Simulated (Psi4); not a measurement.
**C3H6O2 (ethyl formate): HSE06/6-31G(d) (spherical functions)**

What is the energy change on altering one bond length of C3H6O2 (ethyl formate) at HSE06/6-31G* (spherical functions)? 

Program for the calculation: Psi4 1.11.

## (1) The system as given

The species is C3H6O2 (11 atoms), meant as a singlet with charge 0. SMILES: `CCOC=O`. The shape is that of a PBE0-D4/def2-TZVP optimisation. This is one conformer, not always the lowest.

Bond lengths: C1–C2 1.508 Å, C2–O3 1.438 Å, O3–C4 1.329 Å, C4–O5 1.197 Å, C1–H6 1.092 Å, C1–H7 1.091 Å, C1–H8 1.092 Å, C2–H9 1.091 Å, C2–H10 1.090 Å, C4–H11 1.100 Å. Some angles: C1–C2–O3 111.3°, C2–O3–C4 116.4°, O3–C4–O5 126.3°, C1–C2–H9 111.3°, C1–C2–H10 111.5°, O3–C2–H9 108.7°, O3–C2–H10 104.4°, C2–C1–H6 109.6°, C2–C1–H7 110.8°, C2–C1–H8 110.9°.

## (2) A single-point energy at HSE06/6-31G(d) (spherical functions)

Input file c3h6o2.in:

```
memory 1600 MB

molecule system {
  0 1
  C
  C 1 r2
  O 2 r3 1 a3
  C 3 r4 2 a4 1 d4
  O 4 r5 3 a5 2 d5
  H 1 r6 2 a6 3 d6
  H 1 r7 6 a7 2 d7
  H 1 r8 7 a8 6 d8
  H 2 r9 3 a9 4 d9
  H 2 r10 9 a10 3 d10
  H 4 r11 5 a11 3 d11

  r2 = 1.508494
  r3 = 1.438114
  a3 = 111.3381
  r4 = 1.329274
  a4 = 116.40589
  d4 = -84.69994
  r5 = 1.196764
  a5 = 126.34292
  d5 = -0.3895
  r6 = 1.092431
  a6 = 109.64217
  d6 = -175.95495
  r7 = 1.090655
  a7 = 108.1857
  d7 = 120.98287
  r8 = 1.09167
  a8 = 108.9926
  d8 = -117.49911
  r9 = 1.091158
  a9 = 108.74724
  d9 = 38.24195
  r10 = 1.090219
  a10 = 109.28325
  d10 = -113.41309
  r11 = 1.100096
  a11 = 124.56029
  d11 = 179.69431
  units angstrom
  symmetry c1
  no_reorient
  no_com
}

set {
  basis                6-31G*
  reference            rks
  puream               true
  e_convergence        1e-09
  d_convergence        1e-08
  scf_type             pk
  dft_radial_points    99
  dft_spherical_points 590
}

energy_value, wavefunction = energy("hse06", return_wfn=True)
print_variables()
```

Launch:

```sh
$ psi4 -n 1 c3h6o2.in c3h6o2.out
```

c3h6o2.out:

```text
[...]
  Running in c1 symmetry.
[...]
  Nuclear repulsion =  181.403792921117969
[...]
  Multiplicity = 1
[...]
  Nalpha       = 20
  Nbeta        = 20
[...]
    Number of basis functions: 82
[...]
   @RKS iter   1:  -267.83959682974614   -3.10523e-01   9.12373e-03 ADIIS/DIIS
[...]
   @RKS iter  12:  -268.09692972755272   -4.88853e-12   6.46765e-09 DIIS
[...]
    Orbital Energies [Eh]
    ---------------------
    Doubly Occupied:
       1A    -19.255799     2A    -19.198957     3A    -10.339787
       4A    -10.271552     5A    -10.208211     6A     -1.124338
       7A     -1.035851     8A     -0.786377     9A     -0.677448
      10A     -0.578869    11A     -0.535710    12A     -0.481637
      13A     -0.461576    14A     -0.445298    15A     -0.405509
      16A     -0.385150    17A     -0.372185    18A     -0.340134
      19A     -0.301742    20A     -0.277376
[...]
  @RKS Final Energy:  -268.09692972755272
   => Energetics <=
    Nuclear Repulsion Energy =            181.4037929211179687
    One-Electron Energy =                -724.2008893478428035
    Two-Electron Energy =                 302.2250627709373134
    DFT Exchange-Correlation Energy =     -27.5248960717652267
    Empirical Dispersion Energy =           0.0000000000000000
    VV10 Nonlocal Energy =                  0.0000000000000000
    Total Energy =                       -268.0969297275527197
[...]
 Multipole Moments:
 ------------------------------------------------------------------------------------
     Multipole            Electronic (a.u.)      Nuclear  (a.u.)        Total (a.u.)
 ------------------------------------------------------------------------------------
 L = 1.  Multiply by 2.5417464519 to convert [e a0] to [Debye]
 Dipole X            :         -2.2389666            2.9432795            0.7043129
 Dipole Y            :         -3.2723106            3.4817839            0.2094734
 Dipole Z            :          3.4713589           -3.5604139           -0.0890550
 Magnitude           :                                                    0.7401801
[...]
```

Run time: 53 s. Hardware: 1 thread of Intel Xeon Platinum 8488C (Sapphire Rapids), shared host; peak memory 0.99 GiB.

## (3) The distorted shape at the same level

Input file input.inp:

```
memory 1.6 GB

molecule {
  0 1
  C
  C 1 r2
  O 2 r3 1 a3
  C 3 r4 2 a4 1 d4
  O 4 r5 3 a5 2 d5
  H 1 r6 2 a6 3 d6
  H 1 r7 6 a7 2 d7
  H 1 r8 7 a8 6 d8
  H 2 r9 3 a9 4 d9
  H 2 r10 9 a10 3 d10
  H 4 r11 5 a11 3 d11

  r2 = 1.508494
  r3 = 1.438114
  a3 = 111.3381
  r4 = 1.728101
  a4 = 116.4059
  d4 = -84.69993
  r5 = 1.196764
  a5 = 126.34291
  d5 = -0.3895
  r6 = 1.092431
  a6 = 109.64217
  d6 = -175.95495
  r7 = 1.090655
  a7 = 108.1857
  d7 = 120.98287
  r8 = 1.09167
  a8 = 108.9926
  d8 = -117.49911
  r9 = 1.091158
  a9 = 108.74724
  d9 = 38.24195
  r10 = 1.090219
  a10 = 109.28325
  d10 = -113.41309
  r11 = 1.100096
  a11 = 124.56029
  d11 = 179.69431
  symmetry c1
  no_reorient
  no_com
}

set basis 6-31G*
set puream true
set e_convergence 1e-09
set d_convergence 1e-08
set scf_type pk
set dft_radial_points 99
set dft_spherical_points 590

E, wfn = energy("hse06", return_wfn=True)
oeprop(wfn, "WIBERG_LOWDIN_INDICES", "DIPOLE", "LOWDIN_CHARGES")
print_variables()
```

Launch:

```sh
$ psi4 -n 1 input.inp input.out
```

input.out:

```text
[...]
  Running in c1 symmetry.
[...]
  Nuclear repulsion =  169.882812051452618
[...]
  Multiplicity = 1
[...]
  Nalpha       = 20
  Nbeta        = 20
[...]
    Number of basis functions: 82
[...]
   @RKS iter   1:  -267.75808417592083   -6.66636e-01   9.41763e-03 DIIS/ADIIS
[...]
   @RKS iter  13:  -268.03987231171834    3.06954e-12   4.12698e-09 DIIS
[...]
    Orbital Energies [Eh]
    ---------------------
    Doubly Occupied:
       1A    -19.260896     2A    -19.219523     3A    -10.376767
       4A    -10.251704     5A    -10.194903     6A     -1.108216
       7A     -0.986357     8A     -0.747417     9A     -0.643154
      10A     -0.592236    11A     -0.501403    12A     -0.481382
      13A     -0.446170    14A     -0.431455    15A     -0.411136
      16A     -0.385851    17A     -0.359375    18A     -0.342263
      19A     -0.279868    20A     -0.263953
[...]
  @RKS Final Energy:  -268.03987231171834
   => Energetics <=
    Nuclear Repulsion Energy =            169.8828120514526177
    One-Electron Energy =                -701.5296057341563483
    Two-Electron Energy =                 291.0024329934915954
    DFT Exchange-Correlation Energy =     -27.3955116225063087
    Empirical Dispersion Energy =           0.0000000000000000
    VV10 Nonlocal Energy =                  0.0000000000000000
    Total Energy =                       -268.0398723117183977
[...]
 Multipole Moments:
 ------------------------------------------------------------------------------------
     Multipole            Electronic (a.u.)      Nuclear  (a.u.)        Total (a.u.)
 ------------------------------------------------------------------------------------
 L = 1.  Multiply by 2.5417464519 to convert [e a0] to [Debye]
 Dipole X            :         -3.3062620            3.3931978            0.0869358
 Dipole Y            :         -3.8710072            3.7059503           -0.1650569
 Dipole Z            :          3.6463589           -3.6031740            0.0431849
 Magnitude           :                                                    0.1914851
[...]
```

It took 55 s on 1 thread of Intel Xeon Platinum 8488C (Sapphire Rapids), shared host; peak memory 0.97 GiB.

## (4) Results

At HSE06/6-31G* (spherical functions):

| quantity | value |
| --- | --- |
| first shape: total energy | -268.09693 Eh |
| first shape: dipole moment | 1.88 D |
| first shape: HOMO energy | -7.55 eV |
| first shape: LUMO energy | 0.19 eV |
| first shape: HOMO–LUMO gap | 7.74 eV |
| distorted shape: total energy | -268.03987 Eh |
| distorted shape: dipole moment | 0.49 D |
| distorted shape: HOMO energy | -7.18 eV |
| distorted shape: LUMO energy | -1.26 eV |
| distorted shape: HOMO–LUMO gap | 5.92 eV |
| energy change with the O3–C4 bond stretched from 1.329 to 1.728 Å | 1.553 eV |

In words: With the O3–C4 bond stretched from 1.329 to 1.728 Å the energy rises by 1.55 eV (150 kJ/mol). The first shape isn't relaxed at this level, so the change isn't measured from a minimum.
